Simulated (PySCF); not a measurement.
**Partners of formic acid**

Gas-phase complexes of formic acid, each in one structure from a short search with a few starts, optimised by PBE0-D3(BJ)/def2-SVPD or PBE0-D3(BJ)/def2-TZVPD; other ways of binding may lie lower. Energies in kcal/mol, wB97M-D3(BJ)/def2-TZVPD, counterpoise-corrected (PySCF): interaction is complex less parts frozen as they stand in it, binding adds what it costs to deform them. Contacts are written partner···formic acid; electrostatic, Pauli and orbital are terms of the uncorrected same energy, whose rest is dispersion or correlation.

1 other partner is left out, for which the search missed the form known or expected to bind best.

Frequency runs check only 2 of the 6 structures; an imaginary mode is left, so that the point isn't a minimum, in the complex with hydrogen selenide (56i cm⁻¹). 1 further partner within 0.25 kcal/mol of a listed one is not ranked.

Problem. Order these partners of formic acid by binding energy, strongest first: hydrogen sulfide, dinitrogen, phosphonium, phosphine, K+, hydrogen selenide.

Solution. K+ (-19.3), phosphonium (-14.8), hydrogen sulfide (-5.3), hydrogen selenide (-4.5), phosphine (-4.2), dinitrogen (-1.8).
```
          partner  contact  distance (Å)  binding  interaction  electrostatic  Pauli  orbital
               K+    K···O          2.54    -19.3        -20.3          -20.9    8.2     -7.3
      phosphonium    H···O          1.59    -14.8        -18.6          -25.9   29.7    -21.3
 hydrogen sulfide    S···H          2.36     -5.3         -5.6          -10.7   12.1     -5.7
hydrogen selenide   Se···H          2.44     -4.5         -4.8           -8.1    9.4     -4.8
        phosphine    P···H          2.39     -4.2         -4.6           -8.5   10.4     -5.2
       dinitrogen    N···H          2.20     -1.8         -1.8           -2.7    3.1     -1.5
```

Time and hardware: 9 timed runs behind this (inputs of 6 to 11 atoms) took 18 s to 7 min of wall time each (median 45 s), on one thread of various Arm Neoverse and Intel Xeon processors. The hosts were shared with other jobs.
